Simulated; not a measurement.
A run for the program: R-r2SCAN/def2-TZVPP on C2H6S (SMILES CCS), a point of a torsion scan.

Input:
```yaml
crystal:
  periodic: [false, false, false]
  atoms:
    - {symbol: C, position_ang: [-0.81532698, 0.47862437, 0.12755522]}
    - {symbol: C, position_ang: [0.11258861, -0.70415852, -0.07108394]}
    - {symbol: S, position_ang: [1.80999094, -0.35518047, 0.52384714]}
    - {symbol: H, position_ang: [-1.79824392, 0.25111163, -0.28069209]}
    - {symbol: H, position_ang: [-0.42071825, 1.35633941, -0.37847097]}
    - {symbol: H, position_ang: [-0.92342692, 0.71017749, 1.18564547]}
    - {symbol: H, position_ang: [-0.24347841, -1.59561492, 0.44224892]}
    - {symbol: H, position_ang: [0.23265942, -0.92798782, -1.13089532]}
    - {symbol: H, position_ang: [1.56172580, -0.56175596, 1.81504689]}
basis:
  gaussian:
    orbitals: def2-TZVPP
hamiltonian:
  xc: {name: r2SCAN}
scf: {lower_state_search: off}
```

Output:

```
WARN dft: RAYON_NUM_THREADS=1 ignored (pool sized by the plan → 1); use --threads N
Functional definition: r2SCAN
these checks for a lower state are left out or cut short: stability, starts, cluster_reference, orbital_swaps, neighbouring_geometries, increment
integrals: 0.09 GiB planned
998 factors; their error is unknown
mean field: 0.72 GiB planned
mean field evaluation 1: about -12997.5229 eV, gradient 6.1e1 eV
mean field evaluation 2: about -12986.0100 eV, gradient 8.7e1 eV
mean field evaluation 4: about -13006.3548 eV, gradient 5.1e0 eV
mean field evaluation 8: about -13006.4146 eV, gradient 7.6e-2 eV
mean field evaluation 16: about -13006.3898 eV, gradient 1.3e-4 eV
mean field -13006.38981637 eV, -477.9760097040 hartree, gradient 7.7e-6 eV, S^2 0.000000; 0 other end points of the search recorded, 0 dependent functions left out
reference -13006.38982672 eV, -477.9760100845 hartree; 17, 17 occupied and 171, 171 virtual orbitals, 998 factors
Total energy: -13006.38982672 eV, -477.9760100845 hartree
Checks for a lower state left out: stability, starts, cluster_reference, orbital_swaps, neighbouring_geometries, increment
```

The calculation finished and met its thresholds.

Cost: roughly 1.8 core-seconds.
